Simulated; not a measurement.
Gas-phase enthalpy of formation at 298 K, by the atomisation route, of CCNCC (SMILES; C4H11N, N-ethylethanamine). Each molecule is optimised on its own at B3LYP-D3(BJ)/def2-TZVP, one conformer each, not searched for the lowest. Cores are frozen in the correlated levels unless marked. UHF or UKS for open shells. No spin-orbit coupling. Non-relativistic. CBS(X,Y): correlation extrapolated as X^-3; Hartree-Fock from the larger set. Thermal terms are rigid-rotor harmonic-oscillator values from B3LYP-D3(BJ) frequencies at 298.15 K and 1 atm. 1 Eh = 627.5095 kcal/mol.

```tsv
species	count	E, CCSD(T)/CBS(cc-pVTZ,cc-pVQZ) (Eh)	E, PBE/def2-TZVPD (Eh)	measured ΔHf at 0 K (kcal/mol)	H(298) - H(0) of the element (kcal/mol)
CCNCC	1	-213.51333	-213.57215	-	-
C atom	4	-37.78949	-37.79605	169.98	0.25
H atom	11	-0.49995	-0.49962	51.63	1.01
N atom	1	-54.52999	-54.53224	112.53	1.04
```

Molecule: zero-point energy 93.53, H(298) - H(0) 4.91 kcal/mol. The route leaves out scalar relativity and anharmonic zero-point terms, the atoms' spin-orbit terms, and in the frozen-core level the core correlation. Atomic data: G2/97 table in ASE.

Measured: -17.3 kcal/mol (CRC Handbook, as tabulated in the package chemicals). This is an older compilation, not checked against later work.

Question: Work out De, D0 and ΔHf at 0 and 298 K at both levels, and their errors against the measured value.

Answer: 
The atoms' values sum to 1360.38 (0 K) and 13.15 (thermal), in kcal/mol.
- CCSD(T)/CBS(cc-pVTZ,cc-pVQZ): De = 1459.54; D0 = 1459.54 - 93.53 = 1366.01; ΔHf(0 K) = 1360.38 - 1366.01 = -5.63; ΔHf(298 K) = -5.63 + 4.91 - 13.15 = -13.87; error +3.4.
- PBE/def2-TZVPD: De = 1480.85; D0 = 1480.85 - 93.53 = 1387.32; ΔHf(0 K) = 1360.38 - 1387.32 = -26.94; ΔHf(298 K) = -26.94 + 4.91 - 13.15 = -35.18; error -17.9.
